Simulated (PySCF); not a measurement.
Molecule: SMILES Cc1ccoc1, C$_{5}$H$_{6}$O.

Mapped SMILES: `[CH3:1][c:2]1[cH:3][cH:4][o:5][cH:6]1` (H(Xn): hydrogen on atom n).

Geometry PBE0-D3(BJ)/def2-SVP throughout; GIAO in PySCF 2.14, gas phase, one conformer, non-relativistic; equivalent atoms averaged; basis pcSseg-2.

For orientation, B3LYP gives these shifts δ (against TMS, H2O at the same level): C4 151.3, C6 147.3, C2 132.2, C3 120.9, C1 12.0, O5 298.1, H(C4) 7.42, H(C6) 7.27, H(C1) 2.14 ppm.

A run gave: C4 155.0, C6 150.6, C2 134.5, C3 123.5, C1 11.2, O5 295.2, H(C4) 7.47, H(C6) 7.32, H(C1) 2.10 ppm (shifts δ (against TMS, H2O at the same level)).

Q: Which functional was used in that run?
A. KT2
B. KT3
C. BP86
D. wB97X-D
E. CAM-B3LYP

A: E. C4 tells them apart best: CAM-B3LYP gives 155.0, KT3 gives 139.4, BP86 gives 147.8, wB97X-D gives 152.9, KT2 gives 141.2 ppm.

Timing: 6 timed runs behind this (inputs of 12 atoms) took 40 to 99 s of wall time each (median 48 s), on one thread of Arm Neoverse V1 (where recorded). Some hosts were shared with other jobs, which can slow a run.
